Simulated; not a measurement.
# C₃H₂ClF, SMILES FC1(Cl)C=C1: a single point in a Gaussian basis

With the DFT code, driven from Python.

Run as a notebook:

**Cell 1**
```python
from pathlib import Path

import dft as az
```

**Cell 2**
```python
geometry_ang = [
    ("F", (1.0158, -0.7312, 1.2874)),
    ("C", (0.5742, -0.1787, 0.1007)),
    ("Cl", (1.7057, 0.0492, -1.2515)),
    ("C", (-0.406, 0.8071, 0.2387)),
    ("C", (-0.7321, -0.5204, -0.2578)),
    ("H", (-0.704, 1.8131, 0.5121)),
    ("H", (-1.4538, -1.2391, -0.6296)),
]
molecule = az.Crystal.molecule()
for symbol, xyz in geometry_ang:
    molecule = molecule.atom(symbol, xyz)

calculation = molecule.calculation().basis(gaussian="def2-SVP").functional("b3lyp").orbitals()
result = calculation.run(threads=1, backend="cpu", runs_dir="out")
summary = result.report
```

**Cell 3**
```python
{key: value for key, value in summary.items() if isinstance(value, (int, float)) and "ev" in key}
```
Output:
```text
{'free_energy_ev': -18371.38165214026, 'reference_energy_ev': -18371.38165214026}
```

**Cell 4**
```python
print("reference energy %16.6f eV" % summary["reference_energy_ev"])
print("total energy     %16.6f eV" % summary["free_energy_ev"])
print("occupied (up, down):", summary["n_occupied"], " virtual:", summary["n_virtual"], " frozen:", summary["n_frozen"])
```
Output:
```text
reference energy    -18371.381652 eV
total energy        -18371.381652 eV
occupied (up, down): [23, 23]  virtual: [61, 61]  frozen: 0
```

**Cell 5**
```python
state = summary["mean_field"]["state"]
print(f"mean field: {state['energy']['hartree']:.7f} Ha, <S^2> = {abs(state['spin_squared']):.4f}, stability: {state.get('stability', {}).get('kind')}")
```
Output:
```text
mean field: -675.1358231 Ha, <S^2> = 0.0000, stability: minimum
```

**Cell 6**
```python
lines = Path(summary["orbitals_path"]).read_text().splitlines()
field_of = lambda key: [line.split("=")[1].strip() for line in lines if line.startswith(key)]
orbitals = [(27.211386 * float(e), s, float(n)) for e, s, n in zip(field_of("Ene="), field_of("Spin="), field_of("Occup="))]
homo = max(e for e, _, n in orbitals if n > 0.5)
lumo = min(e for e, _, n in orbitals if n < 0.5)
for e, spin, n in sorted(orbitals):
    if homo - 15 < e < lumo + 5:
        print(f"{spin:6s} {e:10.3f} eV  occupation {n:.0f}")
```
Output:
```text
Alpha     -22.337 eV  occupation 2
Alpha     -16.805 eV  occupation 2
Alpha     -16.185 eV  occupation 2
Alpha     -14.949 eV  occupation 2
Alpha     -13.748 eV  occupation 2
Alpha     -12.866 eV  occupation 2
Alpha     -11.379 eV  occupation 2
Alpha      -9.938 eV  occupation 2
Alpha      -9.407 eV  occupation 2
Alpha      -9.068 eV  occupation 2
Alpha      -8.017 eV  occupation 2
Alpha      -7.498 eV  occupation 2
Alpha      -1.633 eV  occupation 0
Alpha       1.207 eV  occupation 0
Alpha       1.956 eV  occupation 0
Alpha       2.025 eV  occupation 0
```

Caveats:
- Total energies depend on the basis set; only differences at equal settings carry meaning.
- The geometry is a force-field or estimated start, not a minimum of this method, and the basis set is short of its limit.
- Alpha marks a spatial orbital of a restricted run, filled by both spins.
- b3lyp holds the VWN-RPA fit, as in Gaussian; the form of ORCA and Turbomole is b3lyp5.
- Levels such as HOMO and LUMO are orbital energies: with these approximate functionals they aren't the ionisation energy and electron affinity, and their gap isn't the fundamental gap.
- It ran for 3.1 s on 1 thread of Arm Neoverse V1, on a shared host, peak memory 0.21 GiB.

(Lines on the test bed's own set-up are left out of the output.)
